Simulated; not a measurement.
`CC(C)(C)C=O` → `CC(C)C=O` + `[CH2]` (triplet)  (formal loss of a carbene)

Program: an electronic-structure code. Geometries: PBE0-D4/def2-TZVP. ΔE: electronic, gas phase. CCSD(T)/CBS adds triple-zeta CCSD(T) − MP2 to the extrapolated MP2 energy (def2 sets, frozen cores). This one scheme is used for every species. DFT in def2-TZVPP. B3LYP here is the variant with VWN-RPA as its local correlation; programs differ in this. Triplets are unrestricted, without spin–orbit coupling. One conformer a species, not always the lowest.

`CC(C)(C)C=O`:

Cartesian coordinates in Å:
```
C -0.913 1.223 -0.011
C 0.047 0.048 0.046
C -0.606 -1.170 0.703
C 0.543 -0.330 -1.352
C 1.268 0.391 0.870
O 1.476 1.438 1.416
H -0.437 2.097 -0.459
H -1.792 0.964 -0.607
H -1.245 1.507 0.989
H 0.099 -2.001 0.794
H -1.449 -1.511 0.096
H -0.981 -0.929 1.700
H 1.274 -1.142 -1.310
H -0.297 -0.667 -1.965
H 1.007 0.523 -1.852
H 2.007 -0.441 0.943
```

`CC(C)C=O`:

```xyz
13

C     0.878    0.271   -1.049
C     0.110   -0.359    0.111
C    -0.018    0.560    1.308
C    -1.226   -0.840   -0.388
O    -2.290   -0.552    0.087
H     1.898    0.512   -0.745
H     0.934   -0.401   -1.910
H     0.396    1.197   -1.373
H     0.646   -1.276    0.400
H    -0.554    1.472    1.037
H    -0.574    0.084    2.116
H     0.969    0.842    1.683
H    -1.169   -1.510   -1.276
```

`[CH2]` (triplet):

```xyz
3

C    -0.262   -0.085   -0.022
H     0.431   -0.905    0.087
H    -0.169    0.989   -0.065
```

```csv
level,ΔE (kcal/mol),difference from CCSD(T)/CBS
PBE-D4,106.7,0.2
B3LYP-D4,103.4,-3.1
BHLYP-D4,100.7,-5.8
B2PLYP,102.8,-3.7
PBE,104.4,-2.1
PBE0,102.8,-3.7
r2SCANh,99.3,-7.2
CAM-B3LYP,102.7,-3.8
RPA@PBE/def2-TZVPP,102.5,-4.0
HF/def2-SVP,70.7,-35.8
CCSD(T)/CBS,106.5,0
```

Largest T1 diagnostic among the species: 0.012.

From PBE to PBE0 (25 % exact exchange), in def2-TZVPP and without D4, ΔE moves by −1.5 kcal/mol. The D4 term adds +3.6 kcal/mol with B3LYP and +1.9 kcal/mol with PBE0; it sums over pairs of atoms, weighted by their polarisabilities, and B3LYP, whose exchange is more repulsive, gets the larger term.

CCSD(T)/CBS has its own doubt, a few kJ/mol and more with outer-core shells, so smaller differences from it don't rank the levels.

Wall times of runs on species here (3 to 16 atoms): PBE-D4/def2-TZVPP single point (3 runs), 0.5 to 12 s each on 2 to 4 threads, plus one NVIDIA H100 GPU for one of the runs; BHLYP-D4/def2-TZVPP single point (3 runs), 0.41 to 13 s each on 2 to 4 threads, plus one NVIDIA H100 GPU for one of the runs; CCSD(T)/def2-TZVPP single point (3 runs), 1 s to 1.7 min each on 2 to 4 threads, plus one NVIDIA H100 GPU for one of the runs; PBE0-D4/def2-TZVP vibrational analysis (3 runs), 1.9 s to 4.5 min each on 2 to 4 threads, plus one NVIDIA H100 GPU for one of the runs. They ran on AMD EPYC 7R13 or Intel Xeon Platinum 8375C. The hosts and some GPUs were shared with other jobs. The program was a development build.
